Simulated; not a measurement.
Input for the program: R-CCSD(T)/aug-cc-pV(T+d)Z on H2O (SMILES O) with ghost functions. Files ending in .json are basis or fitting sets from the Basis Set Exchange.

Input:
```yaml
crystal:
  periodic: [false, false, false]
  atoms:
    - {symbol: O, position_ang: [0.06629290, 0.37067383, -0.00444938]}
    - {symbol: H, position_ang: [0.92963070, 0.60299616, -0.36283647]}
    - {symbol: H, position_ang: [-0.20267787, -0.42895236, -0.46928015]}
basis:
  gaussian:
    orbitals: aug-cc-pV_T+d_Z.json
    ghost_atoms:
      - {symbol: S, position_ang: [0.01292978, 0.05389253, 3.47088444]}
      - {symbol: H, position_ang: [-0.01119700, 0.22813572, 2.13372366]}
      - {symbol: H, position_ang: [-0.89804455, 1.01664524, 3.68249979]}
magnetization: {spin_polarized: false}
correlation: {method: ccsd_t, electrons: outside_noble_gas}
scf: {lower_state_search: off}
```

The head of its log:

```
WARN dft: RAYON_NUM_THREADS=1 ignored (pool sized by the plan → 1); use --threads N
Functional definition: HF
these checks for a lower state are left out or cut short: stability, starts, cluster_reference, orbital_swaps, neighbouring_geometries, increment
integrals: 0.74 GiB planned
1089 factors; integrals over basis functions are off by at most 1.3e-3 eV
mean field: 0.36 GiB planned
mean field evaluation 1: about -2067.8284 eV, gradient 3.4e1 eV
mean field evaluation 2: about -2067.8283 eV, gradient 3.4e1 eV
mean field evaluation 4: about -2069.6970 eV, gradient 1.4e0 eV
mean field evaluation 8: about -2069.7046 eV, gradient 4.4e-5 eV
mean field -2069.70463584 eV, -76.0602424710 hartree, gradient 2.4e-6 eV, S^2 0.000000; 0 other end points of the search recorded, 0 dependent functions left out
1 core orbitals not correlated
reference -2069.70463584 eV, -76.0602424710 hartree; 4, 4 occupied and 188, 188 virtual orbitals, 1089 factors
```

Problem. Predict the final total energy.

Solution. -76.3426 hartree (reference determinant -76.0602, T1 diagnostic 0.010).
